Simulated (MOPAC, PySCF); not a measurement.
The group X on ethyl-X is varied. Isolated molecules, 0 K electronic values unless said otherwise. One relaxed conformer stands for each flexible species; it need not be the lowest. Strings in code marks are SMILES.

Quantity: vertical ionisation energy (energy after one electron is removed minus that of the parent at the parent's geometry), in eV.

Level 1: PBE-D3(BJ)/def2-TZVP // B3LYP-D3(BJ)/def2-TZVP (PySCF)
Level 2: PBE/6-31G* // B3LYP-D3(BJ)/def2-TZVP (PySCF)
Level 3: SVWN5/6-31G* // B3LYP-D3(BJ)/def2-TZVP (PySCF)
Level 4: minus the HOMO energy of PM7 // B3LYP-D3(BJ)/def2-TZVP (MOPAC)

```tsv
species	level 2	level 3	level 4
`CCC#N`	11.36	11.49	12.41
`CCOC` (C–C–O–C torsion 73°)	9.22	9.37	9.91
`CCN`	8.98	9.15	9.67
`CCS` (C–C–S–H torsion 62°)	9.06	9.22	8.89
`C[CH2][GeH3]`	10.07	10.18	10.46
`CCC=O` (C–C–C–O torsion 124°)	9.45	9.61	10.17
`C#CCC`	9.75	9.90	10.73
```

Task: What does level 1 give for each, and how far do the other levels lie from it on average?

Result: 
- `CCC#N`: 11.50
- `CCOC` (C–C–O–C torsion 73°): 9.42
- `CCN`: 9.21
- `CCS` (C–C–S–H torsion 62°): 9.09
- `C[CH2][GeH3]`: 10.15
- `CCC=O` (C–C–C–O torsion 124°): 9.63
- `C#CCC`: 9.95
Mean absolute difference from level 1, which has limits of its own, over these rows (drawn at random from the members that have all these levels): level 2 0.151 eV, level 3 0.051 eV, level 4 0.53 eV.
